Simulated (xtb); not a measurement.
xtb input:

```bash
xtb mol.xyz --gfn 2 --ohess tight --chrg 0 --uhf 1
```
mol.xyz:
```
5

C     -0.43172535     0.58472584    -0.00805057
S     -0.45511499    -1.18391452     0.02242509
H      0.83523722    -1.35957021    -0.01932637
H      0.04498225     0.99880315     0.88886049
H      0.00025923     0.96063176    -0.89933773
```

Task: Predict the final energy.

Result: -6.82838 Eh (GFN2-xTB).
